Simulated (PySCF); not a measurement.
The same gas-phase reaction for B, Al, Ga:
- 2 B(OH)3 → B2H6 + 3 O2
- 2 Al(OH)3 → Al2H6 + 3 O2
- 2 Ga(OH)3 → Ga2H6 + 3 O2

Method: PySCF energies plus ideal-gas RRHO corrections (1 bar). † marks an energy on the PBE0/def2-TZVP geometry and frequencies; other levels use their own. MP2 freezes the core. 6-31G* has spherical d functions here. Open shells (unrestricted): O2 (multiplicity 3); the rest are closed-shell singlets. B3LYP is the form with VWN-RPA correlation. Ga: all electrons, no relativistic terms. Al(OH)3, Al2H6, Ga(OH)3, Ga2H6: computed as isolated molecules; such fragments, hydroxides, amides, oligomers or adducts are transient or little studied in the gas. MP2 isn't extrapolated to the basis-set limit.

ΔH°(298 K) in kJ, by level:

| level | B | Al | Ga |
|---|---|---|---|
| ωB97M-V/def2-TZVP† | ___ | 1995.0 | 1561.6 |
| LDA/def2-TZVP† | ___ | 2031.5 | 1598.5 |
| B3LYP/6-31G* | 1801.5 | 1740.3 | 1356.6 |
| BLYP/def2-TZVP† | ___ | 1854.0 | 1442.0 |
| PBE0/def2-SVP† | ___ | 1807.3 | 1428.4 |
| r2SCAN/def2-TZVP† | ___ | 1912.4 | 1479.6 |
| MP2/def2-TZVPP† | ___ | 2144.7 | 1726.1 |
| PBE0/def2-TZVP | ___ | 1903.5 | 1488.1 |

Task: Some entries are withheld; supply them.

Result: 
- ωB97M-V/def2-TZVP†, B: 1983.9
- LDA/def2-TZVP†, B: 2051.7
- BLYP/def2-TZVP†, B: 1828.7
- PBE0/def2-SVP†, B: 1923.4
- r2SCAN/def2-TZVP†, B: 1890.0
- MP2/def2-TZVPP†, B: 2083.3
- PBE0/def2-TZVP, B: 1904.3
